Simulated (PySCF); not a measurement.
# One shape, several levels: BNH6 (SMILES [BH3-][NH3+])

Aim: a comparison of 3 runs (MP2/cc-pVDZ, MP2/aug-cc-pVDZ, MP2/cc-pVTZ) of BNH6. Input form: a Python script.

Program for the calculation: PySCF 2.14.0.

## Step 1: Starting point

BNH6: 8 atoms, total charge 0, spin state singlet. SMILES: `[BH3-][NH3+]`. The coordinates come from a PBE0-D4/def2-TZVP relaxation.

Bond lengths: B1–N2 1.639 Å, B1–H3 1.212 Å, B1–H4 1.212 Å, B1–H5 1.212 Å, N2–H6 1.015 Å, N2–H7 1.015 Å, N2–H8 1.015 Å. Some angles: B1–N2–H6 110.9°, B1–N2–H7 110.9°, B1–N2–H8 110.9°, N2–B1–H3 105.3°, N2–B1–H4 105.3°, N2–B1–H5 105.3°, H6–N2–H7 108.0°, H6–N2–H8 108.0°, H7–N2–H8 108.0°, H3–B1–H4 113.3°.

## Step 2: The energy at MP2/cc-pVDZ (run 1)

The input, input.py:

```python
# [BH3-][NH3+]
from pyscf import gto, scf, mp

system = gto.Mole()
system.atom = '''
B     -0.361505     0.473943    -1.465294
N      0.390228    -0.482069     1.382713
H     -0.147777    -1.376477    -2.798684
H     -2.518249     1.227755    -1.298620
H      1.142150     2.128965    -1.962292
H      0.266073     0.958091     2.643160
H      2.185657    -1.155190     1.427310
H     -0.782347    -1.883112     1.966260
'''
system.verbose = 3
system.max_memory = 1860
system.basis = 'cc-pvdz'
system.unit = 'bohr'
system.build()

mf = scf.RHF(system)
mf.conv_tol = 1e-10
mf.kernel()
if not mf.converged:
    mf = mf.newton().run(mf.mo_coeff, mf.mo_occ)

pt = mp.MP2(mf, frozen=2).run()
e_final = pt.e_tot
print('E(%s) = %.9f' % ('MP2', e_final))
```

Launch:

```bash
$ OMP_NUM_THREADS=1 python input.py
```

The log of the run:

```text
converged SCF energy = -82.6237916347103
E(RMP2) = -82.9219077396042  E_corr = -0.298116104893882
E(SCS-RMP2) = -82.9288151559703  E_corr = -0.30502352125997
E(MP2) = -82.921907740
```

It took 1.1 s on 1 thread of Arm Neoverse V1, shared host; peak memory 0.13 GiB.

## Step 3: A single-point energy at MP2/aug-cc-pVDZ (run 2)

The input, input.py:

```python
# [BH3-][NH3+]
from pyscf import gto, mp

mol = gto.M(
    atom='''
B       -0.191300       0.250800      -0.775400
N        0.206500      -0.255100       0.731700
H       -0.078200      -0.728400      -1.481000
H       -1.332600       0.649700      -0.687200
H        0.604400       1.126600      -1.038400
H        0.140800       0.507000       1.398700
H        1.156600      -0.611300       0.755300
H       -0.414000      -0.996500       1.040500
''',
    charge=0,
    verbose=3,
    spin=0,
    max_memory=1860,
    basis='aug-cc-pvdz',
)

hf = mol.RHF()
hf.conv_tol = 1e-10
hf.kernel()
if not hf.converged:
    hf = hf.newton().run(hf.mo_coeff, hf.mo_occ)

pt = mp.MP2(hf, frozen=2).run()
e_final = pt.e_tot
print('E = %.10f Eh' % e_final)
```

Launch:

```bash
$ OMP_NUM_THREADS=1 python input.py
```

The log of the run:

```text
converged SCF energy = -82.6286680905861
E(RMP2) = -82.9400418843209  E_corr = -0.31137379373488
E(SCS-RMP2) = -82.9468309957531  E_corr = -0.318162905167064
E = -82.9400418843 Eh
```

Run time: 2.4 s. Hardware: 1 thread of Arm Neoverse V1, shared host; peak memory 0.24 GiB.

## Step 4: The energy at MP2/cc-pVTZ (run 3)

The input, run.py:

```python
# [BH3-][NH3+]
from pyscf import gto, mp

system = gto.M(
    atom='''
B   -0.191300   0.250800  -0.775400
N    0.206500  -0.255100   0.731700
H   -0.078200  -0.728400  -1.481000
H   -1.332600   0.649700  -0.687200
H    0.604400   1.126600  -1.038400
H    0.140800   0.507000   1.398700
H    1.156600  -0.611300   0.755300
H   -0.414000  -0.996500   1.040500
''',
    max_memory=1860,
    charge=0,
    verbose=3,
    basis='cc-pvtz',
)

mf = system.RHF()
mf.conv_tol = 1e-10
mf.kernel()
if not mf.converged:
    mf = mf.newton().run(mf.mo_coeff, mf.mo_occ)

pt = mp.MP2(mf, frozen=2).run()
e_final = pt.e_tot
print('Final energy', e_final)
```

Launch:

```bash
$ OMP_NUM_THREADS=1 python run.py
```

The log of the run:

```text
converged SCF energy = -82.6526496320407
E(RMP2) = -83.0204060261304  E_corr = -0.367756394089691
E(SCS-RMP2) = -83.0308178362495  E_corr = -0.37816820420876
Final energy -83.02040602613044
```

Run time: 6.6 s. Hardware: 1 thread of Arm Neoverse V1, shared host; peak memory 0.6 GiB.

## Step 5: All runs side by side

| run | level | energy (Eh) | dipole moment (D) of the reference | HOMO energy (eV) | LUMO energy (eV) | wall time |
| --- | --- | --- | --- | --- | --- | --- |
| 1 | MP2/cc-pVDZ | -82.921908 | 5.66 | -11.12 | 3.72 | 1.1 s |
| 2 | MP2/aug-cc-pVDZ | -82.940042 | 5.40 | -11.21 | 0.52 | 2.4 s |
| 3 | MP2/cc-pVTZ | -83.020406 | 5.49 | -11.23 | 2.72 | 6.6 s |

## Step 6: Outcome

| quantity | value |
| --- | --- |
| run 3: total energy | -83.02041 Eh |
| run 3: dipole moment (Hartree–Fock density) | 5.49 D |
| run 3: HOMO energy (Hartree–Fock orbitals) | -11.23 eV |
| run 3: LUMO energy (Hartree–Fock orbitals) | 2.72 eV |
| run 3: HOMO–LUMO gap (Hartree–Fock orbitals) | 13.95 eV |
| run 3: correlation energy (2 core orbitals frozen) | -367.8 mEh |

**Reading.** Over the runs the total energy spans 2.680 eV. All runs together took 10 s, the longest 6.6 s.
